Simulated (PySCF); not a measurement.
Geometry (Å), atoms numbered from 1 in this order:
```xyz
15

C     3.4169    0.6398   -0.7961
C     2.3982    0.0674   -0.4800
C     1.1708   -0.6062   -0.0672
N     0.0079    0.2412   -0.2007
C    -1.2098   -0.3703    0.2779
C    -2.3878    0.5729    0.1395
H     4.3202    1.1432   -1.0864
H     1.3201   -0.9964    0.9669
H     1.0291   -1.5021   -0.6993
H     0.1722    1.1264    0.2745
H    -1.3924   -1.2803   -0.3214
H    -1.1307   -0.7196    1.3339
H    -2.2464    1.4770    0.7543
H    -2.5045    0.8929   -0.9064
H    -3.3214    0.0930    0.4678
```

Geometry: PBE0-D3(BJ)/def2-SVP; GIAO absolute shieldings from PySCF 2.14.0 with density-fitted response routines, gas phase, non-relativistic, averaged over equivalent atoms.

At PBE0/def2-SVP (129 basis functions, 11 s wall time on 1 thread of an Arm Neoverse V1, shared host):
```tsv
atoms	σ (ppm)
C2	114.3
C1	123.6
C5	149.0
C3	154.7
C6	177.6
N4	219.0
H8/H9	28.27
H11/H12	29.15
H7	29.65
H13/H14/H15	30.35
H10	31.99
```

Predict the values at PBE/pcSseg-1 on the same geometry.

## Answers


| atoms | σ at PBE/pcSseg-1 | change |
| --- | --- | --- |
| C2 | 95.5 | -18.8 |
| C1 | 107.3 | -16.3 |
| C5 | 130.3 | -18.7 |
| C3 | 136.0 | -18.7 |
| C6 | 162.3 | -15.3 |
| N4 | 195.3 | -23.7 |
| H8/H9 | 27.68 | -0.59 |
| H11/H12 | 28.68 | -0.47 |
| H7 | 29.38 | -0.27 |
| H13/H14/H15 | 30.01 | -0.34 |
| H10 | 31.75 | -0.24 |

The largest change is at N4 (amine nitrogen). Cost: 147 basis functions, 32 s wall time on 1 thread of an x86-64 server CPU, shared host. The order of the carbon signals is the same at both levels.
